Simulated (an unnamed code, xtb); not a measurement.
Breaking the C1–H2 bond in CH4 (SMILES C) (multiplicity 1 held, fragments rigid). Energies count from the point at 1.089 Å.
Geometry at that point (charge 0, multiplicity 1):
```xyz
5

C      0.000     0.000     0.000
H     -0.710    -0.273    -0.779
H      0.126     1.082     0.013
H     -0.376    -0.333     0.967
H      0.959    -0.475    -0.200
```

R- and RO- levels are restricted; in cc, def2 and unpolarised 6-31G sets they are followed outwards from rest. U- levels take the lowest unrestricted solution at each point, which mixes spins at long bonds. Full CI gives the lowest state of the spin. Curves can end on different states.

Correlated levels freeze the cores.

Run with the unnamed code (Gaussian orbitals); xtb for the GFN methods. Each number belongs to the level named beside it. The GFN methods have no spin term and hold the electronic entropy of 300 K.

Energies in eV.

```
R (Å)  GFN2-xTB  U-CCSD/6-31G  R-CCSD(T)/6-31G  FCI/6-31G
-----  --------  ------------  ---------------  ---------
0.871      1.21          1.41             1.41       1.41
0.980      0.21          0.30             0.30       0.31
1.089      0.00          0.00             0.00       0.00
1.198      0.18          0.13             0.13       0.13
1.307      0.55          0.48             0.47       0.47
1.470      1.26          1.17             1.16       1.15
1.634      2.00          1.90             1.87       1.87
1.906      3.17          2.98             2.91       2.91
2.178      4.12          3.79             3.66       3.66
2.505      4.96          4.36             4.17       4.21
2.941      5.64          4.60             4.38       4.53
3.485      6.01          4.65             4.33       4.65
```

Doubts at one or more of the structures used: a spin-contaminated determinant (U-CCSD/6-31G); T1 above 0.05 (U-CCSD/6-31G, R-CCSD(T)/6-31G); a restricted determinant that unrestricted orbitals would lower (R-CCSD(T)/6-31G); other coupled-cluster roots lie near (R-CCSD(T)/6-31G).

The unnamed code is a program for electronic structure.
